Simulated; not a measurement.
Job for the program: R-RI-MP2/aug-cc-pVTZ on CH3F (SMILES CF) with ghost functions, monomers drawn apart or pushed together. Files ending in .json are basis or fitting sets from the Basis Set Exchange.

Input:
```yaml
crystal:
  periodic: [false, false, false]
  atoms:
    - {symbol: C, position_ang: [0.09394664, -0.52690464, 3.41665086]}
    - {symbol: F, position_ang: [1.32848669, -0.15328364, 2.87389142]}
    - {symbol: H, position_ang: [-0.20796700, 0.23489388, 4.13593406]}
    - {symbol: H, position_ang: [-0.62509139, -0.60002428, 2.60183387]}
    - {symbol: H, position_ang: [0.21655216, -1.48894935, 3.91498411]}
basis:
  gaussian:
    orbitals: aug-cc-pVTZ
    fitting: {mean_field: def2-universal-JKFIT, correlation: aug-cc-pVTZ-RIFIT.json}
    ghost_atoms:
      - {symbol: N, position_ang: [0.00140146, -0.17523242, 0.29841784]}
      - {symbol: H, position_ang: [0.23762390, -0.88215015, -0.38847313]}
      - {symbol: H, position_ang: [-0.14930473, 0.69280266, -0.20278622]}
      - {symbol: H, position_ang: [0.81220576, -0.04631168, 0.89496808]}
magnetization: {spin_polarized: false}
correlation: {method: mp2, electrons: outside_noble_gas}
scf: {lower_state_search: off}
```

Program output:

```
WARN dft: RAYON_NUM_THREADS=1 ignored (pool sized by the plan → 1); use --threads N
Functional definition: HF
these checks for a lower state are left out or cut short: stability, starts, cluster_reference, orbital_swaps, neighbouring_geometries, increment
integrals: 0.24 GiB planned
337 factors; integrals over basis functions are off by at most 9.4e-1 eV
mean field: 0.40 GiB planned
mean field evaluation 1: about -3784.0486 eV, gradient 2.2e1 eV
mean field evaluation 2: about -3784.8453 eV, gradient 1.1e1 eV
mean field evaluation 4: about -3785.0180 eV, gradient 4.0e-1 eV
mean field -3785.01868618 eV, -139.0968711394 hartree, gradient 1.3e-6 eV, S^2 0.000000; 0 other end points of the search recorded, 0 dependent functions left out
2 core orbitals not correlated
594 factors; their error is unknown
reference -3785.01868618 eV, -139.0968711394 hartree; 7, 7 occupied and 267, 267 virtual orbitals, 594 factors
second order -12.10798056 eV of doubles, -0.00000000 eV of singles
Total energy: -3797.12666674 eV, -139.5418312179 hartree
Checks for a lower state left out: stability, starts, cluster_reference, orbital_swaps, neighbouring_geometries, increment
```

The run converged.

Cost: about 2.1 core-seconds (a rough figure).
